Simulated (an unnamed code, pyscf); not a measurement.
H₃Si–PH₂ → PH₃ + silylene (SiH₂) [singlet], a 1,1-elimination on the singlet surface: P–Si, H–Si broken, H–P formed. Single points on ωB97X-D3(BJ)/def2-SVP structures (PySCF, gas phase). Wave-function energies: unnamed code, frozen core, RHF or UHF references. In kcal/mol, from the reactant's lowest minimum found.

```json
[
 {"level": "r²SCAN/def2-TZVP", "barrier": "51.44", "reaction energy": "+66.27"},
 {"level": "B3LYP-D3(BJ)/def2-TZVP", "barrier": "52.70", "reaction energy": "+60.23"},
 {"level": "CCSD(T)/cc-pV(D+d)Z", "barrier": "55.12", "reaction energy": "+54.89"},
 {"level": "CCSDT(Q)/cc-pV(D+d)Z", "barrier": "54.65", "reaction energy": "+54.90"},
 {"level": "CCSD(T)/cc-pV(T+d)Z", "barrier": "55.14", "reaction energy": "+58.70"},
 {"level": "CCSD(T)/cc-pV(Q+d)Z", "barrier": "55.60", "reaction energy": "+60.57"}
]
```

In cc-pV(D+d)Z, going from CCSD(T) to CCSDT(Q) shifts the barrier by -0.47 and the reaction energy by +0.02 kcal/mol. With HF in the quadruple-zeta basis and the correlation energy extrapolated as X⁻³ from X = 3, 4, CCSD(T) gives 55.84 and +61.73; adding the double-zeta shift gives ΔE‡ = 55.37 and ΔE = +61.74 kcal/mol, without core correlation, relativity or geometry relaxation at these levels. On the product side the descent ends in an adduct with a H–Si contact, 8.92 kcal/mol under the separated species and 2.47 kcal/mol under the saddle at ωB97X-D3(BJ)/def2-TZVP. At B3LYP-D3(BJ) the saddle lies under the separated products, which points to a path from their complex (located at ωB97X-D3(BJ) alone), and parting the products costs more than the saddle. At r²SCAN, too, this geometry lies under the separated products; without an r²SCAN energy of the adduct, this doesn't tell whether a reverse barrier from the adduct remains. What is counted as broken (H–Si) persists as a longer contact in the product adduct; parting that adduct is a step of its own. At ωB97X-D3(BJ) the barrier from the zero used here is 60.58 kcal/mol. One saddle was located; it need not be the lowest between these sides.
